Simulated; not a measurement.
Input for the program: R-MP2/aug-cc-pVTZ on CH2O (SMILES C=O) with ghost functions, monomers drawn apart or pushed together.

Input:
```yaml
crystal:
  periodic: [false, false, false]
  atoms:
    - {symbol: C, position_ang: [0.57428485, -0.03367136, -0.12531742]}
    - {symbol: O, position_ang: [0.11132534, 0.85422590, 0.54078770]}
    - {symbol: H, position_ang: [0.63669254, 0.04195598, -1.22500207]}
    - {symbol: H, position_ang: [0.95877273, -0.96557360, 0.32760849]}
basis:
  gaussian:
    orbitals: aug-cc-pVTZ
    ghost_atoms:
      - {symbol: C, position_ang: [0.07190393, 0.38520416, 3.41126698]}
      - {symbol: N, position_ang: [0.12886209, 0.04830513, 4.50615414]}
      - {symbol: H, position_ang: [0.02657155, 0.68461970, 2.37838102]}
magnetization: {spin_polarized: false}
correlation: {method: mp2, electrons: outside_noble_gas}
scf: {lower_state_search: off}
```

It printed:

```
WARN dft: RAYON_NUM_THREADS=1 ignored (pool sized by the plan → 1); use --threads N
Functional definition: HF
these checks for a lower state are left out or cut short: stability, starts, cluster_reference, orbital_swaps, neighbouring_geometries, increment
integrals: 0.59 GiB planned
1474 factors; integrals over basis functions are off by at most 1.2e-3 eV
mean field: 0.71 GiB planned
mean field evaluation 1: about -3097.7579 eV, gradient 3.2e1 eV
mean field evaluation 2: about -3097.7581 eV, gradient 3.2e1 eV
mean field evaluation 4: about -3099.7353 eV, gradient 2.3e0 eV
mean field evaluation 8: about -3099.7618 eV, gradient 1.4e-1 eV
mean field -3099.76194911 eV, -113.9141505355 hartree, gradient 1.2e-6 eV, S^2 0.000000; 0 other end points of the search recorded, 0 dependent functions left out
2 core orbitals not correlated
reference -3099.76194911 eV, -113.9141505355 hartree; 6, 6 occupied and 245, 245 virtual orbitals, 1474 factors
second order -10.95609481 eV of doubles, -0.00000000 eV of singles
Total energy: -3110.71804392 eV, -114.3167795936 hartree
Checks for a lower state left out: stability, starts, cluster_reference, orbital_swaps, neighbouring_geometries, increment
```

The calculation finished and met its thresholds.

Cost: about 4 core-seconds (a rough figure).
